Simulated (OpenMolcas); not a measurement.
**[CF3]+ (SMILES F[C+](F)F) in OpenMolcas**

Wanted: a single-point energy of [CF3]+.

The results are computed with OpenMolcas 26.06.

**1. The system as given**

The species is [CF3]+ (4 atoms), meant as a singlet with charge +1. SMILES: `F[C+](F)F`. Geometry: relaxed at PBE0-D4/def2-TZVP.

Bond lengths: F1–C2 1.230 Å, C2–F3 1.230 Å, C2–F4 1.230 Å. Angles: F1–C2–F3 120.0°, F1–C2–F4 120.0°, F3–C2–F4 120.0°.

**2. The job**

The input, step5.input:

```
* CF3 CASPT2

&GATEWAY
  COORD
  4
  bohr
  F      1.32016267    -0.21656261     1.89993065
  C      0.00000000     0.00000000     0.00000000
  F     -1.15178807    -1.83945941    -0.83034566
  F     -0.16818563     2.05602202    -1.06958499
  BASIS
  ANO-RCC-VTZP
  GROUP
  NoSym
  RICD

&SEWARD

&RASSCF
  FILEORB
  $CurrDir/step2.RasOrb
  SPIN
  1
  NACTEL
  8 0 0
  INACTIVE
  12
  RAS2
  127
  ORBLISTING
  Nothing
  ORBAPPEAR
  Compact

&CASPT2
```

The run is started by

```sh
$ export MOLCAS_MEM=1860
$ pymolcas step5.input > step5.log
```

Output:

```text
--- Start Module: gateway ---

                                              &GATEWAY

                       available to each process: 1.9 GB of memory, 1 thread

++    Symmetry information:
      ---------------------

                    Character Table for C1

                             E
                    a        1  x, y, xy, Rz, z, xz, Ry, yz, Rx, I
--

++    Basis set information:
      ----------------------

      Basis set label: F.ANO-RCC...4S3P2D1F.

      Electronic valence basis set:
      ------------------
      Associated Effective Charge   9.000000 au
      Associated Actual Charge      9.000000 au
      Nuclear Model: Point charge

      Shell  nPrim  nBasis  Cartesian Spherical Contaminant
         s      14       4        X
         p       9       3        X
         d       4       2                 X
         f       3       1                 X

      Basis set label: C.ANO-RCC...4S3P2D1F.

      Electronic valence basis set:
      ------------------
      Associated Effective Charge   6.000000 au
      Associated Actual Charge      6.000000 au
      Nuclear Model: Point charge

      Shell  nPrim  nBasis  Cartesian Spherical Contaminant
         s      14       4        X
         p       9       3        X
         d       4       2                 X
         f       3       1                 X

[... 80 lines left out ...]
                         - contact operators
                  Orbital angular momentum around (  0.0001   0.0000   0.0000 )
                  Velocity quadrupole around (  0.0001   0.0000   0.0000 )
                  Atomic mean-field integrals
                  RI decomposed two-electron repulsion integrals stored Cholesky style
                   - acCD auxiliary basis
                   - CD Threshold:   1.00E-04

                   Integrals are discarded if absolute value <: 1.00E-14
                   Integral cutoff threshold is set to       <: 1.00E-16

            Nuclear Potential Energy            130.09279206 au

      Basis set specifications :
      Symmetry species         a
      Basis functions          120

--- Stop Module: seward /rc=_RC_ALL_IS_WELL_ ---
--- Module seward spent 5 seconds ---

--- Start Module: rasscf ---

                                              &RASSCF

                       available to each process: 1.9 GB of memory, 1 thread

 *************** ERROR ***************
 ###############################################################################
 ###    ERROR: Too many active orbitals.                                     ###
 ###############################################################################
 Too many active orbitals NAC=     127
 Limit is MXACT=     100
 *************************************
--- Stop Module: rasscf /rc=_RC_INPUT_ERROR_ ---

.####################.
.# User input error #.
.####################.

    Timing: Wall=7.27 User=6.48 System=0.45
```

Run time: 7.8 s. Hardware: 1 thread of Intel Xeon Platinum 8259CL at 2.50GHz (Skylake/Cascade Lake), shared host; peak memory 0.1 GiB.

**3. What went wrong**

The job stopped with an error part of the way.

The log says `Too many active orbitals NAC=     127`. 
